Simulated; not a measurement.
# AlH5Si: reaction (1,1-elimination), part 2 of 4

How high is the barrier for the reaction (1,1-elimination)? Relax the two ends, then run a nudged elastic band between them. Meant to form: H3–Si2; to break: Al1–Si2, Al1–H3. The start is a guess near the saddle point, from which both ends are pulled out.

UKS PBE/def2-SVP. Earlier steps stand in the parts before.

**4. Pulling towards end B**

Springs on the bonds that form and break draw the guess towards this end; the thresholds are loose.

Contents of input.yaml:

```yaml
crystal:
  periodic: [false, false, false]
  atoms:
    - { symbol: Al, position_ang: [-1.453, -1.1345, 0.1016] }
    - { symbol: Si, position_ang: [0.9125, 0.1862, -0.0181] }
    - { symbol: H, position_ang: [-0.8588, 0.7793, -0.0318] }
    - { symbol: H, position_ang: [-2.7603, -0.2224, 0.0277] }
    - { symbol: H, position_ang: [1.7155, 1.4322, -0.0695] }
    - { symbol: H, position_ang: [1.2551, -0.4866, 1.2393] }
    - { symbol: H, position_ang: [1.189, -0.5543, -1.2492] }
magnetization:
  spin_polarized: true
basis:
  gaussian: { orbitals: def2-SVP }
hamiltonian:
  xc: pbe
relax:
  f_tol: 0.15
  max_steps: 25
  restrain:
    - { distance: [2, 1], at: 1.42, k: 30.0 }
    - { distance: [0, 1], at: 3.62, k: 30.0 }
    - { distance: [0, 2], at: 2.82, k: 30.0 }
```

Run with:

```console
$ dft run input.yaml --threads 2 --pin off --max-ram 3072MiB --backend cpu --events-out ev --progress --plain --runs-dir out
```

Output:

```text
Warning: RAYON_NUM_THREADS=2 ignored (pool sized by the plan → 2); use --threads N
The last accepted step is kept in <dir> (removed where the run ends without a failure and the disk answers)
Engine: dft, aarch64-unknown-linux-gnu
Functional definition: PBE
  parameter kappa = 0.804
  parameter beta = 0.06672455060314922
  exchange = pbe_x(kappa = kappa, mu = beta*pi^2/3)
  correlation = pbe_c(beta = beta)
679 factors; their error is unknown
mean field evaluation 1: about -14539.3542 eV, gradient 1.0e1 eV
mean field evaluation 2: about -14539.8282 eV, gradient 7.2e0 eV
mean field evaluation 4: about -14540.4563 eV, gradient 7.6e-1 eV
mean field evaluation 8: about -14540.4126 eV, gradient 8.6e-2 eV
mean field evaluation 16: about -14540.4127 eV, gradient 1.3e-5 eV
mean field -14540.41266828 eV, -534.3503097135 hartree, gradient 1.3e-5 eV, S^2 0.000000; 1 other end points of the search recorded, 0 dependent functions left out
the calculation of the forces begins
reference -14540.41270563 eV, -534.3503110861 hartree; 16, 16 occupied and 45, 45 virtual orbitals, 679 factors
relax step   1: F+E_penalty+E_count = -14540.41266828 eV  Δ(F+E_penalty+E_count) = +0.000e0 eV  max|allowed force component| = 2.014e0 eV/Å  E_restraint = 25.26300381 eV  max|allowed force component, restraints' pulls added| = 3.721e1 eV/Å  Δτ_max = 0.0000 Å  (35 SCF iters, accepted)
  distance H 2 - Si 1 = 1.8680 Å
  distance Al 0 - Si 1 = 2.7119 Å
  distance Al 0 - H 2 = 2.0084 Å
these checks for a lower state are left out or cut short: starts, cluster_reference, orbital_swaps, neighbouring_geometries, increment
679 factors; their error is unknown
mean field -14540.52419539 eV, -534.3544082591 hartree, gradient 1.5e-5 eV, S^2 0.000000; 0 other end points of the search recorded, 0 dependent functions left out
the calculation of the forces begins
reference -14540.52423282 eV, -534.3544096348 hartree; 16, 16 occupied and 45, 45 virtual orbitals, 679 factors
relax step   2: F+E_penalty+E_count = -14540.52419539 eV  Δ(F+E_penalty+E_count) = -1.115e-1 eV  max|allowed force component| = 2.693e0 eV/Å  E_restraint = 13.13281004 eV  max|allowed force component, restraints' pulls added| = 2.586e1 eV/Å  Δτ_max = 0.1950 Å  (30 SCF iters, accepted)
  distance H 2 - Si 1 = 1.7969 Å
  distance Al 0 - Si 1 = 2.9509 Å
  distance Al 0 - H 2 = 2.2854 Å
these checks for a lower state are left out or cut short: starts, cluster_reference, orbital_swaps, neighbouring_geometries, increment
679 factors; their error is unknown
mean field evaluation 32: about -14540.6174 eV, gradient 6.5e-6 eV
mean field -14540.61744557 eV, -534.3578351403 hartree, gradient 7.2e-6 eV, S^2 0.000000; 0 other end points of the search recorded, 0 dependent functions left out
the calculation of the forces begins
reference -14540.61748315 eV, -534.3578365211 hartree; 16, 16 occupied and 45, 45 virtual orbitals, 679 factors
relax step   3: F+E_penalty+E_count = -14540.61744557 eV  Δ(F+E_penalty+E_count) = -9.325e-2 eV  max|allowed force component| = 2.784e0 eV/Å  E_restraint = 4.89233800 eV  max|allowed force component, restraints' pulls added| = 1.488e1 eV/Å  Δτ_max = 0.1949 Å  (31 SCF iters, accepted)
  distance H 2 - Si 1 = 1.6749 Å
  distance Al 0 - Si 1 = 3.1871 Å
  distance Al 0 - H 2 = 2.5484 Å
these checks for a lower state are left out or cut short: starts, cluster_reference, orbital_swaps, neighbouring_geometries, increment
679 factors; their error is unknown
mean field -14540.75530525 eV, -534.3629013899 hartree, gradient 2.5e-5 eV, S^2 0.000000; 0 other end points of the search recorded, 0 dependent functions left out
the calculation of the forces begins
reference -14540.75534320 eV, -534.3629027846 hartree; 16, 16 occupied and 45, 45 virtual orbitals, 679 factors
relax step   4: F+E_penalty+E_count = -14540.75530525 eV  Δ(F+E_penalty+E_count) = -1.379e-1 eV  max|allowed force component| = 2.861e0 eV/Å  E_restraint = 0.83811146 eV  max|allowed force component, restraints' pulls added| = 5.374e0 eV/Å  Δτ_max = 0.1948 Å  (31 SCF iters, accepted)
  distance H 2 - Si 1 = 1.5306 Å
  distance Al 0 - Si 1 = 3.4149 Å
  distance Al 0 - H 2 = 2.7802 Å
these checks for a lower state are left out or cut short: starts, cluster_reference, orbital_swaps, neighbouring_geometries, increment
679 factors; their error is unknown
mean field -14540.90852321 eV, -534.3685320463 hartree, gradient 1.6e-5 eV, S^2 0.000000; 0 other end points of the search recorded, 0 dependent functions left out
the calculation of the forces begins
reference -14540.90856186 eV, -534.3685334664 hartree; 16, 16 occupied and 45, 45 virtual orbitals, 679 factors
relax step   5: F+E_penalty+E_count = -14540.90852321 eV  Δ(F+E_penalty+E_count) = -1.532e-1 eV  max|allowed force component| = 1.095e0 eV/Å  E_restraint = 0.02805681 eV  max|allowed force component, restraints' pulls added| = 7.986e-1 eV/Å  Δτ_max = 0.1950 Å  (29 SCF iters, accepted)
  distance H 2 - Si 1 = 1.4522 Å
  distance Al 0 - Si 1 = 3.6270 Å
  distance Al 0 - H 2 = 2.8480 Å
these checks for a lower state are left out or cut short: starts, cluster_reference, orbital_swaps, neighbouring_geometries, increment
679 factors; their error is unknown
mean field -14540.92535124 eV, -534.3691504650 hartree, gradient 1.0e-5 eV, S^2 0.000000; 0 other end points of the search recorded, 0 dependent functions left out
the calculation of the forces begins
reference -14540.92539046 eV, -534.3691519062 hartree; 16, 16 occupied and 45, 45 virtual orbitals, 679 factors
relax step   6: F+E_penalty+E_count = -14540.92535124 eV  Δ(F+E_penalty+E_count) = -1.683e-2 eV  max|allowed force component| = 1.088e0 eV/Å  E_restraint = 0.01791118 eV  max|allowed force component, restraints' pulls added| = 1.149e-1 eV/Å  Δτ_max = 0.2000 Å  (30 SCF iters, accepted)
  distance H 2 - Si 1 = 1.4543 Å
  distance Al 0 - Si 1 = 3.6191 Å
  distance Al 0 - H 2 = 2.8157 Å
679 factors; their error is unknown
mean field evaluation 64: about -14540.9748 eV, gradient 2.6e-1 eV
mean field -14540.92535124 eV, -534.3691504650 hartree, gradient 1.0e-5 eV, S^2 0.000000; 3 other end points of the search recorded, 0 dependent functions left out
the calculation of the forces begins
reference -14540.92539046 eV, -534.3691519062 hartree; 16, 16 occupied and 45, 45 virtual orbitals, 679 factors
Total energy: -14540.92539046 eV, -534.3691519062 hartree
Atom 0 at    -2.050468    -1.534058     0.106112 Å, force     0.002623     0.074861    -0.004106 eV/Å
Atom 1 at     1.033768     0.354809    -0.027580 Å, force     1.087528    -0.275487    -0.026552 eV/Å
Atom 2 at    -0.372517     0.724493    -0.002492 Å, force    -1.070769     0.225184     0.023265 eV/Å
Atom 3 at    -3.168722    -0.270764     0.038637 Å, force     0.050949    -0.029988     0.001783 eV/Å
Atom 4 at     1.849535     1.619520    -0.102684 Å, force    -0.024575    -0.014949     0.003261 eV/Å
Atom 5 at     1.390792    -0.399119     1.221828 Å, force    -0.023895     0.010760    -0.007676 eV/Å
Atom 6 at     1.317612    -0.494982    -1.233821 Å, force    -0.021861     0.009619     0.010025 eV/Å
Dipole moment:     0.055944     0.025951    -0.000749 e Å
```

It took 8.7 s on 2 threads of Arm Neoverse V1, shared host; peak memory 0.13 GiB.

Relaxation path:

| step | energy from step 1 (eV) | largest force component (eV/Å) |
| --- | --- | --- |
| 1 | 0.0000 | 2.0139 |
| 2 | -0.1115 | 2.6930 |
| 3 | -0.2048 | 2.7837 |
| 4 | -0.3426 | 2.8614 |
| 5 | -0.4959 | 1.0946 |
| 6 | -0.5127 | 1.0875 |

Step 1 is the start. Energies and forces in the table leave out the springs, which the log lists apart; the run stops on the force with the springs' pull added.

After: Bond lengths: Si2–H3 1.454 Å, Al1–H4 1.688 Å, Si2–H5 1.507 Å, Si2–H6 1.502 Å, Si2–H7 1.503 Å. Angles: H3–Si2–H5 108.1°, H3–Si2–H6 110.1°, H3–Si2–H7 109.9°, H5–Si2–H6 109.5°, H5–Si2–H7 109.4°, H6–Si2–H7 109.8°.

Pairs that crossed the distance rule for bonds on the way: came closer Si2–H3; moved apart Al1–Si2.

**5. Relaxing end B**

It starts where the restrained run ended.

Contents of input.yaml:

```yaml
crystal:
  periodic: [false, false, false]
  atoms:
    - { symbol: Al, position_ang: [-2.050468, -1.534058, 0.106112] }
    - { symbol: Si, position_ang: [1.033768, 0.354809, -0.02758] }
    - { symbol: H, position_ang: [-0.372517, 0.724493, -0.002492] }
    - { symbol: H, position_ang: [-3.168722, -0.270764, 0.038637] }
    - { symbol: H, position_ang: [1.849535, 1.61952, -0.102684] }
    - { symbol: H, position_ang: [1.390792, -0.399119, 1.221828] }
    - { symbol: H, position_ang: [1.317612, -0.494982, -1.233821] }
magnetization:
  spin_polarized: true
basis:
  gaussian: { orbitals: def2-SVP }
hamiltonian:
  xc: pbe
relax:
  f_tol: 0.03
  max_steps: 50
output:
  orbitals: {}
```

Run with:

```console
$ dft run input.yaml --threads 2 --pin off --max-ram 3072MiB --backend cpu --events-out ev --progress --plain --runs-dir out
```

Output:

```text
Warning: RAYON_NUM_THREADS=2 ignored (pool sized by the plan → 2); use --threads N
The last accepted step is kept in <dir> (removed where the run ends without a failure and the disk answers)
Engine: dft, aarch64-unknown-linux-gnu
Functional definition: PBE
  parameter kappa = 0.804
  parameter beta = 0.06672455060314922
  exchange = pbe_x(kappa = kappa, mu = beta*pi^2/3)
  correlation = pbe_c(beta = beta)
679 factors; their error is unknown
mean field evaluation 1: about -14539.7477 eV, gradient 1.1e1 eV
mean field evaluation 2: about -14540.2473 eV, gradient 7.8e0 eV
mean field evaluation 4: about -14540.9747 eV, gradient 2.6e-1 eV
mean field evaluation 8: about -14540.9757 eV, gradient 2.8e-2 eV
mean field evaluation 16: about -14540.9254 eV, gradient 6.0e-5 eV
mean field -14540.92535124 eV, -534.3691504649 hartree, gradient 5.0e-5 eV, S^2 0.000000; 2 other end points of the search recorded, 0 dependent functions left out
the calculation of the forces begins
reference -14540.92539042 eV, -534.3691519048 hartree; 16, 16 occupied and 45, 45 virtual orbitals, 679 factors
relax step   1: F+E_penalty+E_count = -14540.92535124 eV  Δ(F+E_penalty+E_count) = +0.000e0 eV  max|allowed force component| = 1.087e0 eV/Å  Δτ_max = 0.0000 Å  (42 SCF iters, accepted)
these checks for a lower state are left out or cut short: starts, cluster_reference, orbital_swaps, neighbouring_geometries, increment
679 factors; their error is unknown
mean field -14540.97289236 eV, -534.3708975688 hartree, gradient 4.8e-6 eV, S^2 0.000000; 0 other end points of the search recorded, 0 dependent functions left out
the calculation of the forces begins
reference -14540.97293085 eV, -534.3708989834 hartree; 16, 16 occupied and 45, 45 virtual orbitals, 679 factors
relax step   2: F+E_penalty+E_count = -14540.97289236 eV  Δ(F+E_penalty+E_count) = -4.754e-2 eV  max|allowed force component| = 4.459e-1 eV/Å  Δτ_max = 0.1948 Å  (29 SCF iters, accepted)
these checks for a lower state are left out or cut short: starts, cluster_reference, orbital_swaps, neighbouring_geometries, increment
679 factors; their error is unknown
mean field evaluation 32: about -14540.9456 eV, gradient 2.9e0 eV
mean field -14540.99199019 eV, -534.3715994010 hartree, gradient 1.8e-5 eV, S^2 0.000000; 0 other end points of the search recorded, 0 dependent functions left out
the calculation of the forces begins
reference -14540.99202823 eV, -534.3716007990 hartree; 16, 16 occupied and 45, 45 virtual orbitals, 679 factors
relax step   3: F+E_penalty+E_count = -14540.99199019 eV  Δ(F+E_penalty+E_count) = -1.910e-2 eV  max|allowed force component| = 1.074e-1 eV/Å  Δτ_max = 0.1950 Å  (29 SCF iters, accepted)
these checks for a lower state are left out or cut short: starts, cluster_reference, orbital_swaps, neighbouring_geometries, increment
679 factors; their error is unknown
mean field -14540.99643430 eV, -534.3717627192 hartree, gradient 5.3e-6 eV, S^2 0.000000; 0 other end points of the search recorded, 0 dependent functions left out
the calculation of the forces begins
reference -14540.99647214 eV, -534.3717641099 hartree; 16, 16 occupied and 45, 45 virtual orbitals, 679 factors
relax step   4: F+E_penalty+E_count = -14540.99643430 eV  Δ(F+E_penalty+E_count) = -4.444e-3 eV  max|allowed force component| = 6.843e-2 eV/Å  Δτ_max = 0.0527 Å  (30 SCF iters, accepted)
these checks for a lower state are left out or cut short: starts, cluster_reference, orbital_swaps, neighbouring_geometries, increment
679 factors; their error is unknown
mean field -14540.99837685 eV, -534.3718341064 hartree, gradient 2.4e-5 eV, S^2 0.000000; 0 other end points of the search recorded, 0 dependent functions left out
the calculation of the forces begins
reference -14540.99841484 eV, -534.3718355026 hartree; 16, 16 occupied and 45, 45 virtual orbitals, 679 factors
relax step   5: F+E_penalty+E_count = -14540.99837685 eV  Δ(F+E_penalty+E_count) = -1.943e-3 eV  max|allowed force component| = 5.825e-2 eV/Å  Δτ_max = 0.0330 Å  (29 SCF iters, accepted)
these checks for a lower state are left out or cut short: starts, cluster_reference, orbital_swaps, neighbouring_geometries, increment
679 factors; their error is unknown
mean field -14540.99954256 eV, -534.3718769456 hartree, gradient 2.4e-5 eV, S^2 0.000000; 0 other end points of the search recorded, 0 dependent functions left out
the calculation of the forces begins
reference -14540.99958058 eV, -534.3718783429 hartree; 16, 16 occupied and 45, 45 virtual orbitals, 679 factors
relax step   6: F+E_penalty+E_count = -14540.99954256 eV  Δ(F+E_penalty+E_count) = -1.166e-3 eV  max|allowed force component| = 3.783e-2 eV/Å  Δτ_max = 0.0375 Å  (29 SCF iters, accepted)
these checks for a lower state are left out or cut short: starts, cluster_reference, orbital_swaps, neighbouring_geometries, increment
679 factors; their error is unknown
mean field evaluation 64: about -14540.9998 eV, gradient 1.7e-4 eV
mean field -14540.99981473 eV, -534.3718869478 hartree, gradient 2.4e-5 eV, S^2 0.000000; 0 other end points of the search recorded, 0 dependent functions left out
the calculation of the forces begins
reference -14540.99985280 eV, -534.3718883468 hartree; 16, 16 occupied and 45, 45 virtual orbitals, 679 factors
relax step   7: F+E_penalty+E_count = -14540.99981473 eV  Δ(F+E_penalty+E_count) = -2.722e-4 eV  max|allowed force component| = 2.211e-2 eV/Å  Δτ_max = 0.0213 Å  (30 SCF iters, accepted)
679 factors; their error is unknown
mean field -14540.99981473 eV, -534.3718869478 hartree, gradient 2.4e-5 eV, S^2 0.000000; 2 other end points of the search recorded, 0 dependent functions left out
the calculation of the forces begins
reference -14540.99985280 eV, -534.3718883468 hartree; 16, 16 occupied and 45, 45 virtual orbitals, 679 factors
Total energy: -14540.99985280 eV, -534.3718883468 hartree
Atom 0 at    -1.785820    -1.385391     0.091597 Å, force     0.003529     0.000982    -0.000006 eV/Å
Atom 1 at     0.931800     0.262039    -0.024983 Å, force    -0.022112    -0.002408     0.000681 eV/Å
Atom 2 at    -0.576848     0.513283    -0.002080 Å, force     0.014732    -0.002532    -0.000198 eV/Å
Atom 3 at    -2.788038    -0.038374     0.038295 Å, force    -0.000875     0.002774     0.000458 eV/Å
Atom 4 at     1.568136     1.626333    -0.096387 Å, force    -0.001966    -0.003966    -0.000166 eV/Å
Atom 5 at     1.354618    -0.437775     1.232318 Å, force     0.002152     0.002268    -0.003350 eV/Å
Atom 6 at     1.296153    -0.540216    -1.238761 Å, force     0.004540     0.002882     0.002581 eV/Å
Dipole moment:     0.160580     0.088433    -0.005913 e Å
```

Run time: 9.5 s. Hardware: 2 threads of Arm Neoverse V1, shared host; peak memory 0.12 GiB.

Relaxation path:

| step | energy from step 1 (eV) | largest force component (eV/Å) |
| --- | --- | --- |
| 1 | 0.0000 | 1.0875 |
| 2 | -0.0475 | 0.4459 |
| 3 | -0.0666 | 0.1074 |
| 4 | -0.0711 | 0.0684 |
| 5 | -0.0730 | 0.0582 |
| 6 | -0.0742 | 0.0378 |
| 7 | -0.0745 | 0.0221 |

Step 1 is the start.

After: Bond lengths: Si2–H3 1.530 Å, Al1–H4 1.680 Å, Si2–H5 1.507 Å, Si2–H6 1.500 Å, Si2–H7 1.500 Å. Angles: H3–Si2–H5 105.6°, H3–Si2–H6 110.0°, H3–Si2–H7 109.9°, H5–Si2–H6 110.1°, H5–Si2–H7 110.1°, H6–Si2–H7 111.1°.

**6. Nudged elastic band**

crystal.atoms is end A as relaxed above, and neb.final_atoms is end B, turned to lie on A. With 5 inner images the band has 7 in all. The start path is listed, through a guess of the saddle.

Contents of input.yaml:

```yaml
crystal:
  periodic: [false, false, false]
  atoms:
    - { symbol: Al, position_ang: [-1.404245, 0.170147, -0.04345] }
    - { symbol: Si, position_ang: [1.043476, -0.114938, 0.059798] }
    - { symbol: H, position_ang: [-2.041652, 1.556777, -0.535145] }
    - { symbol: H, position_ang: [-2.382841, -1.038769, 0.347606] }
    - { symbol: H, position_ang: [1.775779, 1.191861, 0.236928] }
    - { symbol: H, position_ang: [1.475668, -1.041671, 1.169333] }
    - { symbol: H, position_ang: [1.533814, -0.723507, -1.23507] }
magnetization:
  spin_polarized: true
basis:
  gaussian: { orbitals: def2-SVP }
hamiltonian:
  xc: pbe
neb:
  order_check: false
  images: 5
  f_tol: 0.03
  max_iterations: 60
  final_atoms:
    - { symbol: Al, position_ang: [-1.88468131, -1.24739589, -0.09395684] }
    - { symbol: Si, position_ang: [0.94889194, 0.19253614, 0.00867515] }
    - { symbol: H, position_ang: [-0.53698888, 0.55047797, 0.06952503] }
    - { symbol: H, position_ang: [-2.78336558, 0.16547837, 0.03979571] }
    - { symbol: H, position_ang: [1.68558931, 1.50234504, 0.12268301] }
    - { symbol: H, position_ang: [1.30872125, -0.70189672, 1.1575151] }
    - { symbol: H, position_ang: [1.26183227, -0.4616449, -1.30423716] }
  initial_path:
    images:
      - { positions_ang: [[-1.404245, 0.170147, -0.04345], [1.043476, -0.114938, 0.059798], [-2.041652, 1.556777, -0.535145], [-2.382841, -1.038769, 0.347606], [1.775779, 1.191861, 0.236928], [1.475668, -1.041671, 1.169333], [1.533814, -0.723507, -1.23507]] }
      - { positions_ang: [[-1.43184055, -0.25131067, -0.03071278], [1.00156548, -0.02356182, 0.04241055], [-1.63942681, 1.3062445, -0.35046523], [-2.51047885, -0.73910723, 0.22394906], [1.76974407, 1.25470514, 0.17920099], [1.39116473, -0.9009986, 1.18373929], [1.41927092, -0.64607132, -1.24812186]] }
      - { positions_ang: [[-1.4594361, -0.67276833, -0.01797556], [0.95965497, 0.06781436, 0.02502309], [-1.23720162, 1.055712, -0.16578547], [-2.63811669, -0.43944547, 0.10029211], [1.76370914, 1.31754928, 0.12147397], [1.30666146, -0.76032621, 1.19814557], [1.30472784, -0.56863564, -1.26117372]] }
      - { positions_ang: [[-1.48703164, -1.094226, -0.00523834], [0.91774445, 0.15919054, 0.00763564], [-0.83497643, 0.8051795, 0.0188943], [-2.76575454, -0.1397837, -0.02336483], [1.75767421, 1.38039342, 0.06374696], [1.2221582, -0.61965381, 1.21255186], [1.19018475, -0.49119996, -1.27422558]] }
      - { positions_ang: [[-1.61958153, -1.14528263, -0.03481117], [0.92812695, 0.17030574, 0.00798214], [-0.73564725, 0.72027899, 0.03577121], [-2.77162489, -0.03802968, -0.00231132], [1.73364591, 1.42104396, 0.08339231], [1.25101255, -0.64706811, 1.19420627], [1.21406726, -0.48134827, -1.28422944]] }
      - { positions_ang: [[-1.75213142, -1.19633926, -0.06438401], [0.93850945, 0.18142094, 0.00832865], [-0.63631806, 0.63537848, 0.05264812], [-2.77749523, 0.06372434, 0.0187422], [1.70961761, 1.4616945, 0.10303766], [1.2798669, -0.67448242, 1.17586069], [1.23794976, -0.47149658, -1.2942333]] }
      - { positions_ang: [[-1.88468131, -1.24739589, -0.09395684], [0.94889194, 0.19253614, 0.00867515], [-0.53698888, 0.55047797, 0.06952503], [-2.78336558, 0.16547837, 0.03979571], [1.68558931, 1.50234504, 0.12268301], [1.30872125, -0.70189672, 1.1575151], [1.26183227, -0.4616449, -1.30423716]] }
```

Run with:

```console
$ dft run input.yaml --threads 2 --pin off --max-ram 3072MiB --backend cpu --events-out ev --progress --plain --runs-dir out
```

Output, cut to the lines that bear on the results:

```text
Warning: RAYON_NUM_THREADS=2 ignored (pool sized by the plan → 2); use --threads N
[...]
Functional definition: PBE
[...]
679 factors; their error is unknown
[...]
mean field -14542.17214332 eV, -534.4149692289 hartree, gradient 4.1e-6 eV, S^2 0.000000; 0 other end points of the search recorded, 0 dependent functions left out
[...]
reference -14542.17218246 eV, -534.4149706669 hartree; 16, 16 occupied and 45, 45 virtual orbitals, 679 factors
679 factors; their error is unknown
[...]
Atom 3 at    -2.857583    -0.025517    -0.139563 Å, force    -0.011946     0.005418    -0.006127 eV/Å
Atom 4 at     1.197516     1.379431     0.445101 Å, force    -0.001645     0.000025     0.000504 eV/Å
Atom 5 at     1.757763    -0.891596     1.000908 Å, force    -0.001594    -0.000769     0.000166 eV/Å
Atom 6 at     1.247916    -0.423126    -1.305920 Å, force    -0.000083     0.000689    -0.000490 eV/Å
Dipole moment:    -0.124737    -0.049624     0.044920 e Å
this run last wrote the band of iteration 18 to <dir>
```

Run time: 1.7 min. Hardware: 2 threads of Arm Neoverse V1, shared host; peak memory 0.13 GiB.

(Continued in part 3 of 4.)
